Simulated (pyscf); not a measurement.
# Substitution at C: H₃C–Al(CH₃)–Cl (SMILES [CH3][Al]([CH3])[Cl]) + H• (SMILES [H]) → CH₄ (SMILES C) + [H₃C–Al–Cl]• (SMILES [CH3][Al][Cl])

Gas phase, doublet surface, charge 0. Bonds broken: C1–Al2. Bonds formed: C1–H11. Structures and frequencies: ωB97X-D3(BJ)/def2-SVP in PySCF.

Transition state (Å):

```xyz
11

C     -0.4608     1.6283     1.2617
Al    -1.6660     0.0853     0.4730
C     -1.0475    -1.0117    -1.0215
Cl    -3.7549     0.4698     0.5892
H      0.4486     1.1158     1.5803
H     -1.1469     2.0381     2.0065
H     -0.5084     2.0015     0.2232
H      0.0476    -1.1355    -1.0394
H     -1.3550    -0.5576    -1.9802
H     -1.5027    -2.0160    -0.9858
H      0.3094     2.9467     1.3972
```

One imaginary mode, 1727i cm⁻¹; descent along it reached the two sides named.

```csv
bond,change,reactant side (Å),saddle,product side
C1–Al2,breaks,1.945,2.111,3.1
C1–H11,forms,3.8,1.533,1.099
```

Electronic energies relative to the separated reactants (kJ/mol):

```csv
level,barrier,reaction energy,reverse barrier
ωB97X-D3(BJ)/def2-TZVP,103.9,-101.6,205.5
PBE/def2-TZVP,53.0,-119.2,172.2
r²SCAN/def2-TZVP,55.8,-118.6,174.4
B3LYP-D3(BJ)/def2-TZVP,68.7,-123.2,191.9
PBE0-D3(BJ)/def2-TZVP,72.5,-111.7,184.1
M06-2X/def2-TZVP,88.4,-113.3,201.7
ωB97M-D3(BJ)/def2-TZVP,96.9,-103.5,200.4
HF/def2-TZVP,160.1,-109.2,269.3
```

With ωB97M-D3(BJ)/def2-TZVP energies and thermal terms (ideal gas, 1 atm, RRHO with modes under 100 cm⁻¹ raised to 100, one conformer, R ln 2 for chiral ones without a mode under 150 cm⁻¹; H₃C–Al(CH₃)–Cl counted with symmetry number 1, its structure keeping a soft imaginary mode of 28i cm⁻¹), in kJ/mol:

| T (K) | ΔH‡ | ΔG‡ | ΔH | ΔG |
|---|---|---|---|---|
| 298 | 100.2 | 128.7 | -83.9 | -92.3 |
| 600 | 97.4 | 158.8 | -91.3 | -98.0 |
| 900 | 95.5 | 190.0 | -98.5 | -99.7 |
| 1200 | 93.9 | 221.7 | -105.0 | -99.1 |

Abstraction by the radical was not located in this set and often lies lower. One saddle was located; it need not be the lowest between these sides. The angle at the attacked C is 162°.
